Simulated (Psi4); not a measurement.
**UB2PLYP/def2-TZVPPD (density fitting for correlation) run of BH2 (boron dihydride)**

Aim: the vertical ionisation energy of BH2 (boron dihydride) at UB2PLYP/def2-TZVPPD (density fitting for correlation), from 2 runs. 

The calculation is run with Psi4 1.11.

1 further run of the same task is left out (set aside as unsound or not needed).

## Step 1: The structure to begin with

The species is BH2 (3 atoms), meant as a doublet with charge 0. As SMILES, `[BH2]`. The shape is that of a PBE0-D4/def2-TZVP optimisation.

Bond lengths: B1–H2 1.191 Å, B1–H3 1.191 Å. Angles: H2–B1–H3 129.4°.

## Step 2: The energy at UB2PLYP/def2-TZVPPD (density fitting for correlation)

File bh2.xyz:

```xyz
3
BH2
B      0.265070    -0.167660     0.129730
H      0.292070     1.014920     0.270850
H     -0.557150    -0.847260    -0.400590
```

File bh2.py:

```python
import psi4

psi4.set_memory('2200 MB')
psi4.set_num_threads(1)
psi4.set_output_file('bh2.out', False)

with open('bh2.xyz') as f:
    atoms = ''.join(f.readlines()[2:])
mol = psi4.geometry('0 2\n' + atoms + 'symmetry c1\nno_reorient\nno_com')

psi4.set_options({
    'basis': 'def2-TZVPPD',
    'reference': 'uks',
    'puream': True,
    'e_convergence': 1e-09,
    'd_convergence': 1e-08,
    'scf_type': 'pk',
    'dft_radial_points': 99,
    'dft_spherical_points': 590,
    'num_frozen_docc': 1,
    'maxiter': 100,
})

result = psi4.energy('b2plyp')
print('E =', round(result, 9))
```

On the command line:

```
$ python bh2.py
```

bh2.out, shortened:

```text
[...]
  Running in c1 symmetry.
[...]
  Nuclear repulsion =    4.687773207578664
[...]
  Multiplicity = 2
[...]
  Nalpha       = 4
  Nbeta        = 3
[...]
    Number of basis functions: 71
[...]
   @UKS iter   1:   -25.86910278961572   -5.60781e-01   1.77543e-03 ADIIS/DIIS
[...]
   @UKS iter   9:   -25.88019634312159   -6.61515e-12   6.86998e-09 DIIS
[...]
   @S^2 Observed:                7.521789452E-01
[...]
    Orbital Energies [Eh]
    ---------------------
    Alpha Occupied:
       1A     -7.150094     2A     -0.588385     3A     -0.441922
       4A     -0.268235
    Alpha Virtual:
       5A     -0.031766     6A      0.029016     7A      0.101390
       8A      0.113197     9A      0.125222    10A      0.127983
      11A      0.138468    12A      0.147491    13A      0.150918
      14A      0.189748    15A      0.212978    16A      0.261291
      17A      0.287001    18A      0.308975    19A      0.321972
      20A      0.328624    21A      0.337428    22A      0.409779
      23A      0.422301    24A      0.530286    25A      0.560169
[...]
  @UKS Final Energy:   -25.88019634312159
   => Energetics <=
    Nuclear Repulsion Energy =              4.6877732075786636
    One-Electron Energy =                 -42.9347547355825583
    Two-Electron Energy =                  14.6266278978321225
    DFT Exchange-Correlation Energy =      -2.2598427129498231
    Empirical Dispersion Energy =           0.0000000000000000
    VV10 Nonlocal Energy =                  0.0000000000000000
    Total Energy =                        -25.8801963431215931
[...]
 Multipole Moments:
 ------------------------------------------------------------------------------------
     Multipole            Electronic (a.u.)      Nuclear  (a.u.)        Total (a.u.)
 ------------------------------------------------------------------------------------
 L = 1.  Multiply by 2.5417464519 to convert [e a0] to [Debye]
 Dipole X            :         -2.1482137            2.0036199           -0.1445938
 Dipole Y            :          1.3587826           -1.2673259            0.0914567
 Dipole Z            :         -1.0513654            0.9805978           -0.0707676
 Magnitude           :                                                    0.1851479
[...]
```

On the terminal:

```text
E = -25.907338769
```

Run time: 16 s. Hardware: 1 thread of Intel Xeon at 2.50GHz (Skylake/Cascade Lake), shared host; peak memory 0.61 GiB.

## Step 3: The singlet cation at the same level

File job.py:

```python
import psi4

psi4.set_memory('2200 MB')
psi4.set_num_threads(1)
psi4.set_output_file('bh2.out', False)

geom = psi4.geometry("""
1 1
B      0.265070    -0.167660     0.129730
H      0.292070     1.014920     0.270850
H     -0.557150    -0.847260    -0.400590
symmetry c1
no_reorient
no_com
""")

psi4.set_options({
    'basis': 'def2-TZVPPD',
    'reference': 'rks',
    'puream': True,
    'e_convergence': 1e-09,
    'd_convergence': 1e-08,
    'scf_type': 'pk',
    'dft_radial_points': 99,
    'dft_spherical_points': 590,
    'num_frozen_docc': 1,
})

E = psi4.energy('b2plyp', molecule=geom)
print('E =', round(E, 9))
```

On the command line:

```
$ python job.py
```

bh2.out, shortened:

```text
[...]
  Running in c1 symmetry.
[...]
  Nuclear repulsion =    4.687773207578664
[...]
  Multiplicity = 1
[...]
  Nalpha       = 3
  Nbeta        = 3
[...]
    Number of basis functions: 71
[...]
   @RKS iter   1:   -25.53289596893298   -2.24574e-01   1.93876e-03 DIIS/ADIIS
[...]
   @RKS iter   7:   -25.55180977552515   -1.63247e-11   8.69798e-09 DIIS
[...]
    Orbital Energies [Eh]
    ---------------------
    Doubly Occupied:
       1A     -7.577302     2A     -0.908558     3A     -0.777115
    Virtual:
       4A     -0.383201     5A     -0.338602     6A     -0.141362
       7A     -0.096092     8A     -0.087969     9A     -0.076468
      10A     -0.056056    11A     -0.050600    12A     -0.039122
      13A     -0.038278    14A     -0.033984    15A      0.022168
      16A      0.054987    17A      0.075948    18A      0.114579
      19A      0.122125    20A      0.131868    21A      0.134782
      22A      0.185015    23A      0.205201    24A      0.284923
      25A      0.308390    26A      0.311819    27A      0.343157
[...]
  @RKS Final Energy:   -25.55180977552515
   => Energetics <=
    Nuclear Repulsion Energy =              4.6877732075786636
    One-Electron Energy =                 -40.4223783584750151
    Two-Electron Energy =                  12.3034277464781852
    DFT Exchange-Correlation Energy =      -2.1206323711069897
    Empirical Dispersion Energy =           0.0000000000000000
    VV10 Nonlocal Energy =                  0.0000000000000000
    Total Energy =                        -25.5518097755251539
[...]
 Multipole Moments:
 ------------------------------------------------------------------------------------
     Multipole            Electronic (a.u.)      Nuclear  (a.u.)        Total (a.u.)
 ------------------------------------------------------------------------------------
 L = 1.  Multiply by 2.5417464519 to convert [e a0] to [Debye]
 Dipole X            :         -1.4285455            2.0036199            0.5750744
 Dipole Y            :          0.9035847           -1.2673259           -0.3637413
 Dipole Z            :         -0.6991456            0.9805978            0.2814521
 Magnitude           :                                                    0.7363651
[...]
```

Standard output:

```text
E = -25.574980407
```

Run time: 10 s. Hardware: 1 thread of Intel Xeon at 2.50GHz (Skylake/Cascade Lake), shared host; peak memory 0.61 GiB.

## Step 4: What came out

Level: UB2PLYP/def2-TZVPPD (density fitting for correlation), 1 core orbital frozen.

| quantity | value |
| --- | --- |
| doublet BH2: total energy | -25.90734 Eh |
| doublet BH2: HOMO energy (SCF part's orbitals) (highest over α and β) | -7.30 eV |
| doublet BH2: LUMO energy (SCF part's orbitals) (lowest over α and β) | -0.86 eV |
| doublet BH2: ⟨S²⟩ | 0.752 |
| singlet cation: total energy | -25.57498 Eh |
| singlet cation: HOMO energy (SCF part's orbitals) | -21.15 eV |
| singlet cation: LUMO energy (SCF part's orbitals) | -10.43 eV |
| singlet cation: HOMO–LUMO gap (SCF part's orbitals) | 10.72 eV |
| vertical ionisation energy (to the singlet cation) | 9.044 eV |

The vertical ionisation energy comes to 9.04 eV (209 kcal/mol). 
